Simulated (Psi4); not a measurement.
# C2H4O2 (acetic acid) at HSE06/6-311+G(d,p)

Aim: the vertical ionisation energy of C2H4O2 (acetic acid) at HSE06/6-311+G**, from 2 runs. 

Program for the calculation: Psi4 1.11.

2 further runs of the same task are left out: 2 set aside as unsound or not needed.

## Step 1: Starting point

The species is C2H4O2 (8 atoms), meant as a singlet with charge 0. SMILES: `CC(=O)O`. The coordinates come from a PBE0-D4/def2-TZVP relaxation. This is one conformer, not always the lowest.

Bond lengths: C1–C2 1.495 Å, C2–O3 1.200 Å, C2–O4 1.346 Å, C1–H5 1.092 Å, C1–H6 1.092 Å, C1–H7 1.087 Å, O4–H8 0.968 Å. Angles: C1–C2–O3 126.0°, C1–C2–O4 111.6°, O3–C2–O4 122.4°, C2–C1–H5 109.8°, C2–C1–H6 109.8°, C2–C1–H7 109.6°, C2–O4–H8 106.4°, H5–C1–H6 107.3°, H5–C1–H7 110.2°, H6–C1–H7 110.2°.

## Step 2: Energy and forces at HSE06/6-311+G(d,p)

job.json reads:

```json
{
  "schema_name": "qcschema_input",
  "schema_version": 1,
  "molecule": {
    "schema_name": "qcschema_molecule",
    "schema_version": 2,
    "symbols": ["C", "C", "O", "O", "H", "H", "H", "H"],
    "geometry": [-0.02740103, 1.75763427, -0.4512666, 0.55274489, -0.89648607, 0.32578878, 2.59516089, -1.70245427, 0.89270662, -1.5352135, -2.35063033, 0.32465495, -0.85680182, 1.76594906, -2.34004786, -1.4206961, 2.57191726, 0.83355819, 1.69508433, 2.87502933, -0.42896783, -1.00287765, -4.02114822, 0.8431958],
    "molecular_charge": 0,
    "molecular_multiplicity": 1,
    "fix_symmetry": "c1"
  },
  "driver": "gradient",
  "model": {
    "method": "hse06",
    "basis": "6-311+G**"
  },
  "keywords": {
    "puream": true,
    "e_convergence": 1e-09,
    "d_convergence": 1e-08,
    "scf_type": "pk",
    "dft_radial_points": 99,
    "dft_spherical_points": 590,
    "scf_properties": ["QUADRUPOLE", "DIPOLE", "MAYER_INDICES"]
  }
}
```

The run is started by

```console
$ psi4 --qcschema job.json -n 1 --memory 1600MB
```

stdout:

```text
[...]
  Running in c1 symmetry.
[...]
  Nuclear repulsion =  121.695256611981378
[...]
  Multiplicity = 1
[...]
  Nalpha       = 16
  Nbeta        = 16
[...]
    Number of basis functions: 112
[...]
   @RKS iter   1:  -228.59274074783724   -2.29926e-01   8.03574e-03 DIIS/ADIIS
[...]
   @RKS iter  11:  -228.92624738686379   -1.99520e-11   6.89036e-09 DIIS
[...]
    Orbital Energies [Eh]
    ---------------------
    Doubly Occupied:
       1A    -19.243437     2A    -19.184844     3A    -10.348327
       4A    -10.222345     5A     -1.137085     6A     -1.043050
       7A     -0.775270     8A     -0.625704     9A     -0.502716
      10A     -0.492195    11A     -0.481268    12A     -0.416605
      13A     -0.405329    14A     -0.399207    15A     -0.333157
      16A     -0.287518
[...]
  @RKS Final Energy:  -228.92624738686379
   => Energetics <=
    Nuclear Repulsion Energy =            121.6952566119813781
    One-Electron Energy =                -553.0627791668040345
    Two-Electron Energy =                 225.1881723148793242
    DFT Exchange-Correlation Energy =     -22.7468971469204853
    Empirical Dispersion Energy =           0.0000000000000000
    VV10 Nonlocal Energy =                  0.0000000000000000
    Total Energy =                       -228.9262473868637926
[...]
 Multipole Moments:
 ------------------------------------------------------------------------------------
     Multipole            Electronic (a.u.)      Nuclear  (a.u.)        Total (a.u.)
 ------------------------------------------------------------------------------------
 L = 1.  Multiply by 2.5417464519 to convert [e a0] to [Debye]
 Dipole X            :          0.8759847           -1.5016879           -0.6257032
 Dipole Y            :         -3.0425111            3.2727274            0.2302163
 Dipole Z            :          0.9282530           -1.0977640           -0.1695110
 Magnitude           :                                                    0.6879230
 L = 2.  Multiply by 1.3450342976 to convert [e a0^2] to [Debye ang]
 Quadrupole XX       :        -99.5231140           78.1195862          -21.4035279
 Quadrupole XY       :         -0.4075230            1.4035493            0.9960263
[...]
  -Total Gradient:
     Atom            X                  Y                   Z
    ------   -----------------  -----------------  -----------------
       1        0.000283168505    -0.000120157100     0.000098356699
       2        0.001397156710    -0.002490443992     0.000890778134
       3       -0.003300228911     0.001583663236    -0.000991163334
       4        0.000692653074     0.002617110772    -0.000543358417
       5        0.000167060041    -0.000061881099     0.000553113987
       6        0.000352956630    -0.000307951114    -0.000390528200
       7       -0.000501533890    -0.000390309796     0.000012060224
       8        0.000900620710    -0.000840592071     0.000371980094
[...]
```

The result, in JSON:

```text
{
 "driver": "gradient",
 "model": {
  "method": "hse06",
  "basis": "6-311+G**"
 },
 "success": true,
 "return_result": [0.0002831685047241673, -0.00012015710012826253, 9.835669920328291e-05, 0.001397156709836589, -0.002490443992142821, 0.0008907781344174165, -0.003300228911105152, 0.001583663235932592, -0.0009911633342495618, 0.0006926530737400016, 0.0026171107722569864, -0.0005433584172942207, 0.00016706004055938584, -6.188109947296216e-05, 0.0005531139870464663, 0.00035295663021928103, -0.00030795111419500143, -0.00039052820025328727, -0.0005015338904345579, -0.00039030979564902424, 1.2060223861055496e-05, 0.0009006207099549468, -0.0008405920707310055, 0.0003719800943210866],
 "properties": {
  "calcinfo_nbasis": 112,
  "calcinfo_nmo": 112,
  "calcinfo_nalpha": 16,
  "calcinfo_nbeta": 16,
  "calcinfo_natom": 8,
  "nuclear_repulsion_energy": 121.69525661198138,
  "return_energy": -228.9262473868638,
  "return_gradient": [0.0002831685047241673, -0.00012015710012826253, 9.835669920328291e-05, 0.001397156709836589, -0.002490443992142821, 0.0008907781344174165, -0.003300228911105152, 0.001583663235932592, -0.0009911633342495618, 0.0006926530737400016, 0.0026171107722569864, -0.0005433584172942207, 0.00016706004055938584, -6.188109947296216e-05, 0.0005531139870464663, 0.00035295663021928103, -0.00030795111419500143, -0.00039052820025328727, -0.0005015338904345579, -0.00039030979564902424, 1.2060223861055496e-05, 0.0009006207099549468, -0.0008405920707310055, 0.0003719800943210866],
  "scf_one_electron_energy": -553.062779166804,
  "scf_two_electron_energy": 225.18817231487932,
  "scf_xc_energy": -22.746897146920485,
  "scf_dipole_moment": [-0.6257032207211819, 0.23021629693584478, -0.16951097543667892],
  "scf_total_energy": -228.9262473868638,
  "scf_total_gradient": [0.0002831685047241673, -0.00012015710012826253, 9.835669920328291e-05, 0.001397156709836589, -0.002490443992142821, 0.0008907781344174165, -0.003300228911105152, 0.001583663235932592, -0.0009911633342495618, 0.0006926530737400016, 0.0026171107722569864, -0.0005433584172942207, 0.00016706004055938584, -6.188109947296216e-05, 0.0005531139870464663, 0.00035295663021928103, -0.00030795111419500143, -0.00039052820025328727, -0.0005015338904345579, -0.00039030979564902424, 1.2060223861055496e-05, 0.0009006207099549468, -0.0008405920707310055, 0.0003719800943210866],
  "scf_iterations": 11
 }
}
```

Run time: 62 s. Hardware: 1 thread of Intel Xeon Platinum 8488C (Sapphire Rapids), shared host; peak memory 0.81 GiB.

## Step 3: The doublet cation at the same level

c2h4o2.py reads:

```python
import psi4

psi4.set_memory(1600000000)
psi4.set_num_threads(1)
psi4.core.set_output_file('psi4.out', False)

geom = psi4.geometry("""
1 2
C
C 1 1.495311
O 2 1.200013 1 125.97899
O 2 1.346453 3 122.41665 1 179.99408
H 1 1.091629 2 109.76219 3 121.13797
H 1 1.091581 5 107.28544 2 -119.21769
H 1 1.086557 6 110.18397 5 119.95974
H 4 0.967526 2 106.44626 3 -0.0013
symmetry c1
""")

psi4.set_options({
    'basis': '6-311+G**',
    'reference': 'uks',
    'puream': True,
    'e_convergence': 1e-09,
    'd_convergence': 1e-08,
    'scf_type': 'pk',
    'dft_radial_points': 99,
    'dft_spherical_points': 590,
    'maxiter': 200,
})

e_tot, wfn = psi4.gradient('hse06', return_wfn=True)
psi4.oeprop(wfn, 'MULLIKEN_CHARGES', 'MAYER_INDICES', 'LOWDIN_CHARGES', title='HSE06')
print('gradient / Eh bohr^-1')
print(e_tot.np.round(6))
print(f'energy = {wfn.energy():.10f} Eh')
```

The run is started by

```console
$ python c2h4o2.py
```

psi4.out (excerpt; [...] marks lines left out):

```text
[...]
  Running in c1 symmetry.
[...]
  Nuclear repulsion =  121.695241515313640
[...]
  Multiplicity = 2
[...]
  Nalpha       = 16
  Nbeta        = 15
[...]
    Number of basis functions: 112
[...]
   @UKS iter   1:  -228.32912481715042    3.36891e-02   6.17240e-03 ADIIS/DIIS
[...]
   @UKS iter  14:  -228.53208049771484    1.27613e-11   9.00651e-09 DIIS
[...]
   @S^2 Observed:                7.558744903E-01
[...]
  @UKS Final Energy:  -228.53208049771484
   => Energetics <=
    Nuclear Repulsion Energy =            121.6952415153136400
    One-Electron Energy =                -543.5934229396858655
    Two-Electron Energy =                 215.8166033957190564
    DFT Exchange-Correlation Energy =     -22.4505024690616573
    Empirical Dispersion Energy =           0.0000000000000000
    VV10 Nonlocal Energy =                  0.0000000000000000
    Total Energy =                       -228.5320804977148441
[...]
 Multipole Moments:
 ------------------------------------------------------------------------------------
     Multipole            Electronic (a.u.)      Nuclear  (a.u.)        Total (a.u.)
 ------------------------------------------------------------------------------------
 L = 1.  Multiply by 2.5417464519 to convert [e a0] to [Debye]
 Dipole X            :          0.0000695           -0.0001474           -0.0000779
 Dipole Y            :         -0.6926838            0.7732165            0.0805326
 Dipole Z            :          3.5153565           -3.6841599           -0.1688033
 Magnitude           :                                                    0.1870296
[...]
  -Total Gradient:
     Atom            X                  Y                   Z
    ------   -----------------  -----------------  -----------------
       1        0.000016747514     0.023143010285     0.004542732166
       2        0.000013201264    -0.092882172156     0.033672187593
       3       -0.000003212713     0.034695065777    -0.019848197154
       4       -0.000005206388     0.047899045840     0.001031696976
       5        0.006086733329    -0.000764429751    -0.006486728051
       6       -0.006110604864    -0.000785307532    -0.006479757990
       7        0.000001627167     0.001395947943     0.004952643123
       8        0.000000723412    -0.012706017102    -0.011366755941
[...]
  Mulliken Charges: (a.u.)
   Center  Symbol    Alpha    Beta     Spin     Total
       1     C     3.29316  3.18153  0.11163 -0.47470
[...]
```

Standard output:

```text
gradient / Eh bohr^-1
[[ 1.7000e-05  2.3143e-02  4.5430e-03]
 [ 1.3000e-05 -9.2882e-02  3.3672e-02]
 [-3.0000e-06  3.4695e-02 -1.9848e-02]
 [-5.0000e-06  4.7899e-02  1.0320e-03]
 [ 6.0870e-03 -7.6400e-04 -6.4870e-03]
 [-6.1110e-03 -7.8500e-04 -6.4800e-03]
 [ 2.0000e-06  1.3960e-03  4.9530e-03]
 [ 1.0000e-06 -1.2706e-02 -1.1367e-02]]
energy = -228.5320804977 Eh
```

It took 91 s on 1 thread of Intel Xeon Platinum 8488C (Sapphire Rapids), shared host; peak memory 0.8 GiB.

## Step 4: Outcome

Level: HSE06/6-311+G**.

```
                                          quantity          value
                      singlet C2H4O2: total energy  -228.92625 Eh
                     singlet C2H4O2: dipole moment         1.75 D
                       singlet C2H4O2: HOMO energy       -7.82 eV
                       singlet C2H4O2: LUMO energy       -0.30 eV
                     singlet C2H4O2: HOMO–LUMO gap        7.53 eV
          singlet C2H4O2: largest force on an atom     0.195 eV/Å
                      doublet cation: total energy  -228.53208 Eh
doublet cation: HOMO energy (highest over α and β)      -17.09 eV
 doublet cation: LUMO energy (lowest over α and β)      -13.60 eV
                              doublet cation: ⟨S²⟩          0.756
          doublet cation: largest force on an atom     5.080 eV/Å
vertical ionisation energy (to the doublet cation)      10.726 eV
```

What this shows: Removing an electron at fixed nuclei costs 10.73 eV (1035 kJ/mol). The negative HOMO energy of the first species, 7.82 eV, lies 2.90 eV below that difference.
